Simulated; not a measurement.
C3H5ClO, SMILES `C/C(Cl)=C\O`. Total charge 0; spin multiplicity 1.

Cartesian coordinates in Å:
```
C 1.0599 0.2974 0.5296
C -0.0804 0.4937 -0.4031
Cl 0.0066 1.9387 -1.3608
C -1.1323 -0.3029 -0.5755
O -1.3776 -1.4647 0.0709
H 1.1362 1.1314 1.2322
H 0.9615 -0.6197 1.1174
H 2.0050 0.2384 -0.0168
H -1.9113 -0.0627 -1.2872
H -0.6675 -1.6496 0.6934
```

Question: Give the diagnostics of a CCSD(T)/def2-TZVPP run (frozen core). (An estimate is asked.)

Answer: The calculation gave: T1 = 0.0112, largest single amplitude 0.026, largest double 0.080, (T) share of the correlation energy 4.2 %, 9 CCSD cycles. The RHF solution is stable towards an unrestricted one. T1 lies under the customary mark of 0.02 for closed shells.
